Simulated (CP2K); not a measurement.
# C2H5NO (SMILES C/C=N/O): B3LYP/6-31G(d) (spherical functions)

Aim: the vertical ionisation energy of C2H5NO at B3LYP/6-31G* (spherical functions), from 2 runs. 

The results are computed with CP2K 2026.2.

2 further runs of the same task are left out: 2 set aside as unsound or not needed.

## Step 1: The structure to begin with

The species is C2H5NO (9 atoms), meant as a singlet with charge 0. SMILES: `C/C=N/O`. The coordinates come from a PBE0-D4/def2-TZVP relaxation. This is one conformer, not always the lowest.

Bond lengths: C1–C2 1.484 Å, C2–N3 1.265 Å, N3–O4 1.386 Å, C1–H5 1.094 Å, C1–H6 1.090 Å, C1–H7 1.094 Å, C2–H8 1.092 Å, O4–H9 0.961 Å. Some angles: C1–C2–N3 120.1°, C2–N3–O4 111.8°, C1–C2–H8 119.8°, N3–C2–H8 120.1°, C2–C1–H5 110.7°, C2–C1–H6 110.4°, C2–C1–H7 110.7°, N3–O4–H9 102.9°, H5–C1–H6 109.0°, H5–C1–H7 107.0°.

## Step 2: A single-point energy at B3LYP/6-31G(d) (spherical functions)

job.inp reads:

```
&GLOBAL
  PROJECT_NAME job
  RUN_TYPE ENERGY
  PRINT_LEVEL MEDIUM
&END GLOBAL

&FORCE_EVAL
  METHOD QS
  &DFT
    BASIS_SET_FILE_NAME ./6_31gs.basis
    POTENTIAL_FILE_NAME POTENTIAL
    &QS
      METHOD GAPW
      EPS_DEFAULT 1.0E-10
    &END QS
    &MGRID
      CUTOFF 280
      REL_CUTOFF 50
      NGRIDS 4
    &END MGRID
    ! isolated system
    &POISSON
      PERIODIC NONE
      POISSON_SOLVER MULTIPOLE
    &END POISSON
    &SCF
      SCF_GUESS ATOMIC
      EPS_SCF 1.0E-07
      MAX_SCF 150
      ADDED_MOS 3
      &DIAGONALIZATION
        ALGORITHM STANDARD
      &END DIAGONALIZATION
      &MIXING
        METHOD DIRECT_P_MIXING
        ALPHA 0.4
      &END MIXING
    &END SCF
    ! exchange and correlation
    &XC
      &XC_FUNCTIONAL
        &HYB_GGA_XC_B3LYP
        &END HYB_GGA_XC_B3LYP
      &END XC_FUNCTIONAL
      ! exact exchange
      &HF
        FRACTION 0.2
        &SCREENING
          EPS_SCHWARZ 1.0E-10
        &END SCREENING
        &MEMORY
          MAX_MEMORY 1050
        &END MEMORY
      &END HF
    &END XC
    ! extra output
    &PRINT
      &MOMENTS
        PERIODIC F
        REFERENCE COM
        MAX_MOMENT 1
      &END MOMENTS
      &MO ON
        ENERGIES T
        OCCUPATION_NUMBERS T
        NDIGITS 6
        &EACH
          QS_SCF 0
        &END EACH
        ADD_LAST NUMERIC
      &END MO
      &LOWDIN ON
      &END LOWDIN
      &HIRSHFELD OFF
      &END HIRSHFELD
    &END PRINT
  &END DFT
  ! atoms, cell and kinds
  &SUBSYS
    ! vacuum box
    &CELL
      ABC 11.3 9.2 9.4
      PERIODIC NONE
    &END CELL
    &COORD
      C     -0.999280     0.587920     0.688160
      C     -0.158930    -0.219510    -0.230580
      N      1.101880    -0.122630    -0.187900
      O      1.712900    -0.949740    -1.116540
      H     -1.619700    -0.060530     1.313900
      H     -0.373670     1.207730     1.329990
      H     -1.679180     1.232480     0.123170
      H     -0.631750    -0.898110    -0.944170
      H      2.647720    -0.777630    -0.976020
    &END COORD
    &TOPOLOGY
      &CENTER_COORDINATES
      &END CENTER_COORDINATES
    &END TOPOLOGY
    &KIND C
      BASIS_SET 6-31Gs
      POTENTIAL ALL
      LEBEDEV_GRID 194
      RADIAL_GRID 100
    &END KIND
    &KIND N
      BASIS_SET 6-31Gs
      POTENTIAL ALL
      LEBEDEV_GRID 194
      RADIAL_GRID 100
    &END KIND
    &KIND O
      BASIS_SET 6-31Gs
      POTENTIAL ALL
      LEBEDEV_GRID 194
      RADIAL_GRID 100
    &END KIND
    &KIND H
      BASIS_SET 6-31Gs
      POTENTIAL ALL
      LEBEDEV_GRID 194
      RADIAL_GRID 100
    &END KIND
  &END SUBSYS
&END FORCE_EVAL
```

Started as:

```console
$ OMP_NUM_THREADS=1 cp2k.psmp -i job.inp > job.out 2>&1
```

Output:

```text
CP2K| version string:                                       CP2K version 2026.2
[...]
 GLOBAL| Method name                                                        CP2K
[...]
 GLOBAL| Run type                                                         ENERGY
[...]
 DFT| Spin restricted Kohn-Sham (RKS) calculation                            RKS
 DFT| Multiplicity                                                             1
[...]
 DFT| Charge                                                                   0
[...]
 FUNCTIONAL| HYB_GGA_XC_B3LYP:
[...]
 QS| Method:                                                                GAPW
[...]
 QS| Density cutoff [a.u.]:                                                140.0
[...]
 QS| Relative density cutoff [a.u.]:                                        25.0
[...]
                             - Atoms:                                          9
[...]
                             - Spherical basis functions:                     66
[...]
 Number of electrons:                                                         32
[...]
     1 P_Mix/Diag. 0.40E+00    2.7     0.54289956      -209.8465667442 -2.10E+02
[...]
    15 DIIS/Diag.  0.10E-06    1.0     0.00000007      -209.1250986186 -1.17E-12
  *** SCF run converged in    15 steps ***
[...]
  Overlap energy of the core charge distribution:               0.00000581878455
  Self energy of the core charge distribution:               -185.98756000350252
  Core Hamiltonian energy:                                    -25.80177408604200
  Hartree energy:                                              63.67235481521139
  Exchange-correlation energy:                                 -9.56433790185675
  Hartree-Fock Exchange energy:                                -5.38902389549487
[...]
                     Mulliken Population Analysis
 #  Atom  Element  Kind  Atomic population                           Net charge
       1     C        1          6.492948                             -0.492948
       2     C        1          5.923574                              0.076426
       3     N        2          7.120484                             -0.120484
       4     O        3          8.522039                             -0.522039
       5     H        4          0.837192                              0.162808
       6     H        4          0.824925                              0.175075
       7     H        4          0.837211                              0.162789
       8     H        4          0.864809                              0.135191
       9     H        4          0.576817                              0.423183
 # Total charge                             32.000000                  0.000000
[...]
  Dipole moment [Debye]
    X= -0.3891293E+00 Y=  0.1891867E+00 Z=  0.2245221E+00  Total=      0.4874663
 ENERGY| Total FORCE_EVAL ( QS ) energy [hartree]           -209.125098618621280
[...]
```

Wall time 17 s (1 thread of Arm Neoverse V2, shared host); peak memory 0.57 GiB.

## Step 3: The doublet cation

calc.inp reads:

```
&FORCE_EVAL
    METHOD QUICKSTEP
    &DFT
        BASIS_SET_FILE_NAME ./6_31gs.basis
        POTENTIAL_FILE_NAME POTENTIAL
        CHARGE 1
        MULTIPLICITY 2
        LSD T
        &QS
            METHOD GAPW
            EPS_DEFAULT 1.0E-10
        &END QS
        &MGRID
            CUTOFF 280
            REL_CUTOFF 50
            NGRIDS 4
        &END MGRID
        &POISSON
            PERIODIC NONE
            POISSON_SOLVER MULTIPOLE
        &END POISSON
        &SCF
            SCF_GUESS ATOMIC
            EPS_SCF 1.0E-06
            MAX_SCF 50
            &OT
                MINIMIZER DIIS
                PRECONDITIONER FULL_ALL
            &END OT
            &OUTER_SCF
                EPS_SCF 1.0E-06
                MAX_SCF 5
            &END OUTER_SCF
        &END SCF
        &XC
            &XC_FUNCTIONAL
                &HYB_GGA_XC_B3LYP
                &END HYB_GGA_XC_B3LYP
            &END XC_FUNCTIONAL
            &HF
                FRACTION 0.2
                &SCREENING
                    EPS_SCHWARZ 1.0E-10
                &END SCREENING
                &MEMORY
                    MAX_MEMORY 1050
                &END MEMORY
            &END HF
        &END XC
        &PRINT
            &MOMENTS
                PERIODIC F
                REFERENCE COM
                MAX_MOMENT 1
            &END MOMENTS
            &MO_CUBES
                NLUMO 5
                NHOMO -1
                WRITE_CUBE F
            &END MO_CUBES
            &LOWDIN ON
            &END LOWDIN
            &HIRSHFELD OFF
            &END HIRSHFELD
            &MO_MOLDEN ON
                NDIGITS 8
                NLUMO 5
            &END MO_MOLDEN
        &END PRINT
    &END DFT
    &SUBSYS
        &CELL
            ABC 11.3 9.2 9.4
            PERIODIC NONE
        &END CELL
        &COORD
            UNIT bohr
            C     -1.8883655     1.1110078     1.3004339
            C     -0.3003342    -0.4148138    -0.4357330
            N      2.0822514    -0.2317371    -0.3550795
            O      3.2369119    -1.7947485    -2.1099548
            H     -3.0607894    -0.1143851     2.4829112
            H     -0.7061340     2.2822789     2.5133168
            H     -3.1731903     2.3290497     0.2327576
            H     -1.1938345    -1.6971819    -1.7842227
            H      5.0034657    -1.4695077    -1.8444105
        &END COORD
        &TOPOLOGY
            &CENTER_COORDINATES
            &END CENTER_COORDINATES
        &END TOPOLOGY
        &KIND C
            BASIS_SET 6-31Gs
            POTENTIAL ALL
            LEBEDEV_GRID 194
            RADIAL_GRID 100
        &END KIND
        &KIND N
            BASIS_SET 6-31Gs
            POTENTIAL ALL
            LEBEDEV_GRID 194
            RADIAL_GRID 100
        &END KIND
        &KIND O
            BASIS_SET 6-31Gs
            POTENTIAL ALL
            LEBEDEV_GRID 194
            RADIAL_GRID 100
        &END KIND
        &KIND H
            BASIS_SET 6-31Gs
            POTENTIAL ALL
            LEBEDEV_GRID 194
            RADIAL_GRID 100
        &END KIND
    &END SUBSYS
&END FORCE_EVAL

&GLOBAL
    PROJECT_NAME calc
    RUN_TYPE ENERGY
    PRINT_LEVEL MEDIUM
&END GLOBAL
```

Started as:

```console
$ OMP_NUM_THREADS=1 cp2k.psmp calc.inp > calc.out
```

Output:

```text
CP2K| version string:                                       CP2K version 2026.2
[...]
 GLOBAL| Method name                                                        CP2K
[...]
 GLOBAL| Run type                                                         ENERGY
[...]
 DFT| Spin unrestricted (spin-polarized) Kohn-Sham calculation               UKS
 DFT| Multiplicity                                                             2
[...]
 DFT| Charge                                                                   1
[...]
 FUNCTIONAL| HYB_GGA_XC_B3LYP:
[...]
 QS| Method:                                                                GAPW
[...]
 QS| Density cutoff [a.u.]:                                                140.0
[...]
 QS| Relative density cutoff [a.u.]:                                        25.0
[...]
                             - Atoms:                                          9
[...]
                             - Spherical basis functions:                     66
[...]
 Number of electrons:                                                         16
[...]
     1 OT DIIS     0.15E+00    3.4     0.18701881      -195.9187790113 -1.96E+02
[...]
    13 OT DIIS     0.15E+00    1.7     0.00000056      -208.7745316510 -1.29E-09
  *** SCF run converged in    13 steps ***
[...]
  Overlap energy of the core charge distribution:               0.00000581878576
  Self energy of the core charge distribution:               -185.98756000350252
  Core Hamiltonian energy:                                    -26.27919195830253
  Hartree energy:                                              64.13337616525787
  Exchange-correlation energy:                                 -9.25683460966093
  Hartree-Fock Exchange energy:                                -5.31574059867585
[...]
 WARNING : did not converge in ot_eigensolver
 number of iterations          299  exceeded maximum
 current gradient / target gradient   2.8200148194213903E-005  /    1.0000000000000001E-005
[...]
 WARNING : did not converge in ot_eigensolver
 number of iterations          299  exceeded maximum
 current gradient / target gradient   3.4131863753546833E-004  /    1.0000000000000001E-005
[...]
                     Mulliken Population Analysis
 #  Atom  Element  Kind  Atomic population (alpha,beta) Net charge  Spin moment
       1     C        1         3.274232     3.270296    -0.544528     0.003936
       2     C        1         3.033073     2.773160     0.193766     0.259913
       3     N        2         3.611806     3.379901     0.008293     0.231905
       4     O        3         4.362394     3.903467    -0.265861     0.458927
       5     H        4         0.377796     0.341873     0.280331     0.035923
       6     H        4         0.371307     0.372491     0.256202    -0.001184
       7     H        4         0.377803     0.341896     0.280301     0.035906
       8     H        4         0.357833     0.369907     0.272260    -0.012074
       9     H        4         0.233756     0.247009     0.519235    -0.013252
 # Total charge and spin       16.000000    15.000000     1.000000     1.000000
[...]
  Dipole moment [Debye]
    X= -0.3911343E+00 Y= -0.1838511E+00 Z= -0.1799893E+00  Total=      0.4681702
[...]
 WARNING : did not converge in ot_eigensolver
 number of iterations          299  exceeded maximum
 current gradient / target gradient   2.8200146490112176E-005  /    1.0000000000000001E-005
[...]
 WARNING : did not converge in ot_eigensolver
 number of iterations          299  exceeded maximum
 current gradient / target gradient   3.4131863634528106E-004  /    1.0000000000000001E-005
[...]
 HOMO - LUMO gap [eV] :    2.696523
 ENERGY| Total FORCE_EVAL ( QS ) energy [hartree]           -208.774531650951729
[...]
```

It took 1.9 min on 1 thread of Arm Neoverse V2, shared host; peak memory 0.7 GiB.

## Step 4: Summary of results

Level: B3LYP/6-31G* (spherical functions).

| quantity | value |
| --- | --- |
| singlet C2H5NO: total energy | -209.12510 Eh |
| singlet C2H5NO: dipole moment | 0.49 D |
| singlet C2H5NO: HOMO energy | -6.72 eV |
| singlet C2H5NO: LUMO energy | 0.42 eV |
| singlet C2H5NO: HOMO–LUMO gap | 7.14 eV |
| doublet cation: total energy | -208.77453 Eh |
| doublet cation: HOMO energy (highest over α and β) | -15.04 eV |
| doublet cation: LUMO energy (lowest over α and β) | -12.34 eV |
| doublet cation: ⟨S²⟩ | 0.753 |
| vertical ionisation energy (to the doublet cation) | 9.539 eV |

**Reading.** Removing an electron at fixed nuclei costs 9.54 eV (920 kJ/mol). −ε(HOMO) before ionisation, 6.72 eV, is 2.81 eV below this ionisation energy.
